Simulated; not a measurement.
System: wurtzite ZnSe (metastable phase). Method: PBEsol (plane waves, PAW).

Run with plane-wave cutoff 520 eV, 12×12×6 k mesh (along the axes of the cell as run), Fermi–Dirac smearing 0.01 eV, scalar-relativistic PAW data made under PBE.

Properties against volume:

Shape and atoms are relaxed at each volume.

```
V (Å³/atom)  P (GPa)  direct gap at Γ (eV)  c (Å)  a (Å)
-----------  -------  --------------------  -----  -----
21.467          2.90                 1.448  6.451  3.920
21.915          1.37                 1.365  6.492  3.949
22.362          0.00                 1.284  6.533  3.976
22.809         -1.22                 1.205  6.574  4.003
23.256         -2.32                 1.130  6.614  4.030
```

A straight line through the gaps at Γ against ln V gives a volume deformation potential dE_g(Γ)/d ln V of -4.0 eV: the gap at Γ widens under compression.

Note: the bulk modulus comes from volumes at which shape and atoms were relaxed.

Spin–orbit coupling is not included.

The program is an electronic-structure code.
